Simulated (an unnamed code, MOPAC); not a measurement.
Molecule: C5H6N (charge +1, singlet). SMILES: c1cc[nH+]cc1
Geometry: optimised at B3LYP-D3(BJ)/def2-TZVP (unnamed code).

Unscaled harmonic wavenumbers (cm⁻¹) in rising order, each level at its own minimum reached from this structure; the order of modes can differ between levels, and a negative number is imaginary. B3LYP-D3(BJ)/def2-TZVP (unnamed code): 392, 405, 625, 648, 681, 752, 856, 887, 1000, 1017, 1024, 1053, 1062, 1082, 1086, 1201, 1229, 1293, 1362, 1421, 1524, 1581, 1649, 1669, 3207, 3225, 3226, 3237, 3238, 3545.

PM3 (MOPAC): 340, 354, 605, 614, 616, 732, 826, 867, 943, 964, 995, 1046, 1051, 1069, 1135, 1142, 1175, 1199, 1257, 1301, 1499, 1535, 1711, 1728, 2968, 2972, 3020, 3028, 3041, 3375. Zero-point energy 61.6 against 64.6 kcal/mol; where all levels lie over 400 cm⁻¹, the wavenumbers are on average 0.962 times those of B3LYP-D3(BJ)/def2-TZVP.

PM6 (MOPAC): 338, 345, 584, 593, 596, 752, 832, 896, 935, 938, 971, 1002, 1078, 1106, 1136, 1157, 1206, 1221, 1274, 1341, 1442, 1525, 1582, 1611, 2666, 2670, 2690, 2696, 2700, 2722. Zero-point energy 58.0 against 64.6 kcal/mol; where all levels lie over 400 cm⁻¹, the wavenumbers are on average 0.931 times those of B3LYP-D3(BJ)/def2-TZVP.

B3LYP/6-31G* (unnamed code): 392, 405, 621, 645, 676, 747, 854, 881, 989, 1003, 1023, 1049, 1052, 1084, 1089, 1205, 1233, 1305, 1376, 1421, 1529, 1586, 1661, 1679, 3231, 3247, 3249, 3262, 3263, 3555. Zero-point energy 64.8 against 64.6 kcal/mol; where all levels lie over 400 cm⁻¹, the wavenumbers are on average 1.001 times those of B3LYP-D3(BJ)/def2-TZVP.
